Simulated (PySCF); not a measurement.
# SiH2O (SMILES O=[SiH2]) at MP2/STO-3G

Aim: the energy change on altering one bond length of SiH2O at MP2/STO-3G, from 2 runs. The job is set up through a Python script.

The calculation is run with PySCF 2.14.0.

18 further runs of the same task are left out: 8 that didn't finish, 10 set aside as unsound or not needed.

## (1) The molecule

SiH2O has 4 atoms, charge 0, and is taken as a singlet. As SMILES, `O=[SiH2]`. The coordinates come from a PBE0-D4/def2-TZVP relaxation.

Bond lengths: O1–Si2 1.516 Å, Si2–H3 1.485 Å, Si2–H4 1.486 Å. Angles: O1–Si2–H3 124.0°, O1–Si2–H4 124.0°, H3–Si2–H4 111.9°.

## (2) The energy at MP2/STO-3G

Input file input.py:

```python
from pyscf import gto, scf, mp

system = gto.M(
    atom=[
    ('O', (-0.283200, 0.413500, 1.469500)),
    ('Si', (-0.006700, 0.009800, 0.034900)),
    ('H', (0.439900, -1.346000, -0.376200)),
    ('H', (-0.150000, 0.922700, -1.128300)),
],
    max_memory=1860,
    spin=0,
    basis='sto-3g',
    charge=0,
    verbose=3,
)

mf = scf.RHF(system)
mf.conv_tol = 1e-10
mf.kernel()
if not mf.converged:
    mf = mf.newton().run(mf.mo_coeff, mf.mo_occ)

pt = mp.MP2(mf, frozen=6).run()
e_tot = pt.e_tot
print('E(%s) = %.9f' % ('MP2', e_tot))
```

The run is started by

```bash
$ OMP_NUM_THREADS=1 python input.py
```

Standard output:

```text
converged SCF energy = -360.506586783617
E(RMP2) = -360.626377924016  E_corr = -0.11979114039828
E(SCS-RMP2) = -360.630763968583  E_corr = -0.124177184965349
E(MP2) = -360.626377924
```

It took 0.52 s on 1 thread of Arm Neoverse V2, shared host; peak memory 0.11 GiB.

## (3) The distorted shape, same level

Input file calc.py:

```python
from pyscf import gto, mp

molecule = gto.M(
    atom=[
    ('O', (-0.780899, 1.140159, 4.051776)),
    ('Si', (-0.006700, 0.009800, 0.034900)),
    ('H', (0.439900, -1.346000, -0.376200)),
    ('H', (-0.150000, 0.922700, -1.128300)),
],
    charge=0,
    basis='sto-3g',
    verbose=4,
    max_memory=1860,
)

mf = molecule.RHF()
mf.conv_tol = 1e-10
mf.kernel()
if not mf.converged:
    mf = mf.newton().run(mf.mo_coeff, mf.mo_occ)

pt = mp.MP2(mf, frozen=6).run()
energy = pt.e_tot
print('E = %.10f Eh' % energy)
```

The run is started by

```bash
$ OMP_NUM_THREADS=1 python calc.py
```

Standard output:

```text
PySCF version 2.14.0

[INPUT] num. atoms = 4
[INPUT] num. electrons = 24
[INPUT] charge = 0
[INPUT] spin (= nelec alpha-beta = 2S) = 0
[INPUT] symmetry False subgroup None
[INPUT] Mole.unit = angstrom
[INPUT] Symbol           X                Y                Z      unit          X                Y                Z       unit  Magmom
[INPUT]  1 O     -0.780899000000   1.140159000000   4.051776000000 AA   -1.475685240947   2.154588248458   7.656746958086 Bohr   0.0
[INPUT]  2 Si    -0.006700000000   0.009800000000   0.034900000000 AA   -0.012661165035   0.018519316021   0.065951441747 Bohr   0.0
[INPUT]  3 H      0.439900000000  -1.346000000000  -0.376200000000 AA    0.831290522196  -2.543571363665  -0.710914968061 Bohr   0.0
[INPUT]  4 H     -0.150000000000   0.922700000000  -1.128300000000 AA   -0.283458918685   1.743650295136  -2.132177986347 Bohr   0.0

nuclear repulsion = 25.7750063392686
number of shells = 10
number of NR pGTOs = 48
number of NR cGTOs = 16
basis = sto-3g
ecp = {}

******** <class 'pyscf.scf.hf.RHF'> ********
method = RHF
initial guess = minao
damping factor = 0
level_shift factor = 0
DIIS = <class 'pyscf.scf.diis.CDIIS'>
diis_start_cycle = 1
diis_space = 8
diis_damp = 0
SCF conv_tol = 1e-10
SCF conv_tol_grad = None
SCF max_cycles = 50
direct_scf = True
direct_scf_tol = 1e-13
Set gradient conv threshold to 1e-05
Initial guess from minao.
init E= -359.311792715421
  HOMO = -0.314793724175824  LUMO = -0.123897607470753  gap/eV = 5.19455
cycle= 1 E= -358.641449791128  delta_E= 0.67  |g|= 0.231  |ddm|= 2.26
  HOMO = 0.0738328088617616  LUMO = 0.110758578737475  gap/eV = 1.00480
cycle= 2 E= -351.769734652648  delta_E= 6.87  |g|= 0.393  |ddm|= 7.36
  HOMO = -0.271972752025769  LUMO = 0.0168649912074135  gap/eV = 7.85968
cycle= 3 E= -358.64419626167  delta_E= -6.87  |g|= 0.222  |ddm|= 7.37
  HOMO = -0.284979628472893  LUMO = 0.0439405341821766  gap/eV = 8.95037
cycle= 4 E= -358.641111603026  delta_E= 0.00308  |g|= 0.234  |ddm|= 0.0298
  HOMO = -0.300263455771297  LUMO = 0.0246795352651245  gap/eV = 8.84215
cycle= 5 E= -358.643964856127  delta_E= -0.00285  |g|= 0.224  |ddm|= 0.0265
  HOMO = -0.26773883025899  LUMO = 0.0140355344260217  gap/eV = 7.66747
cycle= 6 E= -358.645249610174  delta_E= -0.00128  |g|= 0.219  |ddm|= 0.0121
  HOMO = 0.22023445740584  LUMO = 0.222595035294239  gap/eV = 0.06423
cycle= 7 E= -358.135921705639  delta_E= 0.509  |g|= 0.455  |ddm|= 4.42
  HOMO = 0.253950276037135  LUMO = 0.282402024240622  gap/eV = 0.77421
cycle= 8 E= -351.785957294985  delta_E= 6.35  |g|= 0.367  |ddm|= 5.79
  HOMO = 0.248395535065361  LUMO = 0.274361262330612  gap/eV = 0.70656
cycle= 9 E= -351.785223656741  delta_E= 0.000734  |g|= 0.364  |ddm|= 0.00952
  HOMO = -0.103168957520278  LUMO = 0.170708260220598  gap/eV = 7.45258
cycle= 10 E= -358.617214922883  delta_E= -6.83  |g|= 0.334  |ddm|=  7.4
  HOMO = 0.217259538805621  LUMO = 0.260520808318911  gap/eV = 1.17720
[... cycles 11 to 40 left out ...]
cycle= 41 E= -360.288621945261  delta_E= -2.1  |g|= 0.154  |ddm|= 3.07
  HOMO = -0.158903244113012  LUMO = 0.132935452338978  gap/eV = 7.94134
cycle= 42 E= -360.309500815949  delta_E= -0.0209  |g|= 0.0354  |ddm|= 0.41
  HOMO = -0.181453163545382  LUMO = 0.193453388794394  gap/eV = 10.20173
cycle= 43 E= -360.310325444085  delta_E= -0.000825  |g|= 0.00902  |ddm|= 0.11
  HOMO = -0.181443872572399  LUMO = 0.205584366479786  gap/eV = 10.53157
cycle= 44 E= -360.310351666217  delta_E= -2.62e-05  |g|= 0.00779  |ddm|= 0.0239
  HOMO = -0.18342832585018  LUMO = 0.20995747858598  gap/eV = 10.70457
cycle= 45 E= -360.310353777741  delta_E= -2.11e-06  |g|= 0.00784  |ddm|= 0.00582
  HOMO = -0.189057762042908  LUMO = 0.226720723207252  gap/eV = 11.31391
cycle= 46 E= -360.310376004154  delta_E= -2.22e-05  |g|= 0.00401  |ddm|= 0.0103
  HOMO = -0.194527423082981  LUMO = 0.226185168587823  gap/eV = 11.44817
cycle= 47 E= -360.310383206366  delta_E= -7.2e-06  |g|= 0.000313  |ddm|= 0.0107
  HOMO = -0.194881222288752  LUMO = 0.226047510076308  gap/eV = 11.45405
cycle= 48 E= -360.31038319569  delta_E= 1.07e-08  |g|= 0.000119  |ddm|= 0.000911
  HOMO = -0.194936626260109  LUMO = 0.22602627863104  gap/eV = 11.45498
cycle= 49 E= -360.310383222047  delta_E= -2.64e-08  |g|= 0.000115  |ddm|= 0.000333
  HOMO = -0.194926708935808  LUMO = 0.226030106084985  gap/eV = 11.45482
cycle= 50 E= -360.310383239176  delta_E= -1.71e-08  |g|= 0.000115  |ddm|= 0.000211
SCF not converged.
SCF energy = -360.310383239176

******** <class 'pyscf.soscf.newton_ah.SecondOrderRHF'> ********
method = SecondOrderRHF
initial guess = minao
damping factor = 0
level_shift factor = 0
DIIS = <class 'pyscf.scf.diis.CDIIS'>
diis_start_cycle = 1
diis_space = 8
diis_damp = 0
SCF conv_tol = 1e-10
SCF conv_tol_grad = None
SCF max_cycles = 50
direct_scf = True
direct_scf_tol = 1e-13
******** <class 'pyscf.scf.hf.RHF'> Newton solver flags ********
SCF tol = 1e-10
conv_tol_grad = None
max. SCF cycles = 50
direct_scf = True
direct_scf_tol = 1e-13
max_cycle_inner = 12
max_stepsize = 0.05
ah_start_tol = 1e+09
ah_level_shift = 0
ah_conv_tol = 1e-12
ah_lindep = 1e-14
ah_start_cycle = 1
ah_max_cycle = 40
ah_grad_trust_region = 2.5
kf_interval = 4
kf_trust_region = 5
canonicalization = True
Set conv_tol_grad to 1e-05
  HOMO = -0.194926791841342  LUMO = 0.22603005280878  gap/eV = 11.45482
Initial guess E= -360.310383239176  |g|= 0.000114813
macro= 0  E= -360.310438776166  delta_E= -5.5537e-05  |g|= 0.000114813  1 KF 7 JK
macro= 1  E= -360.310702244529  delta_E= -0.000263468  |g|= 0.000536875  2 KF 9 JK
macro= 2  E= -360.311210618381  delta_E= -0.000508374  |g|= 0.000713112  2 KF 13 JK
macro= 3  E= -360.311363150101  delta_E= -0.000152532  |g|= 0.000530108  2 KF 11 JK
macro= 4  E= -360.311365202221  delta_E= -2.05212e-06  |g|= 1.04024e-05  2 KF 7 JK
macro= 5  E= -360.31136520222  delta_E= 1.13687e-13  |g|= 6.97188e-07  1 KF 2 JK
Canonicalize SCF orbitals
macro X = 6  E=-360.31136520222  |g|= 6.97188e-07  total 11 KF 56 JK
converged SCF energy = -360.31136520222

******** <class 'pyscf.mp.mp2.RMP2'> ********
nocc = 6, nmo = 10
frozen orbitals 6
E(RMP2) = -360.358242638504  E_corr = -0.0468774362838324
E(SCS-RMP2) = -360.367519951839  E_corr = -0.0561547496183615
E_corr(same-spin) = -0.000113277602581586
E_corr(oppo-spin) = -0.0467641586812508
E = -360.3582426385 Eh
```

It took 0.62 s on 1 thread of Arm Neoverse V2, shared host; peak memory 0.12 GiB.

## (4) Outcome

At MP2/STO-3G, 6 core orbitals frozen:

```
                                                          quantity          value
                                         first shape: total energy  -360.62638 Eh
                 first shape: dipole moment (Hartree–Fock density)         2.23 D
                  first shape: HOMO energy (Hartree–Fock orbitals)       -7.97 eV
                  first shape: LUMO energy (Hartree–Fock orbitals)        7.30 eV
                first shape: HOMO–LUMO gap (Hartree–Fock orbitals)       15.28 eV
          first shape: correlation energy (6 core orbitals frozen)     -119.8 mEh
                                     distorted shape: total energy  -360.35824 Eh
             distorted shape: dipole moment (Hartree–Fock density)         0.68 D
              distorted shape: HOMO energy (Hartree–Fock orbitals)       -5.42 eV
              distorted shape: LUMO energy (Hartree–Fock orbitals)        6.07 eV
            distorted shape: HOMO–LUMO gap (Hartree–Fock orbitals)       11.50 eV
      distorted shape: correlation energy (6 core orbitals frozen)      -46.9 mEh
energy change with the O1–Si2 bond stretched from 1.516 to 4.244 Å       7.296 eV
```

**Reading.** With the O1–Si2 bond stretched from 1.516 to 4.244 Å the energy rises by 7.30 eV (704 kJ/mol). The first shape isn't relaxed at this level, so the change isn't measured from a minimum. A restricted reference can't describe the breaking bond well at this length. The minimal basis adds a large error of its own. Mulliken charges (distorted shape) of the mean-field density run from -0.21 on H3 to +0.42 on Si2; they depend strongly on the basis.
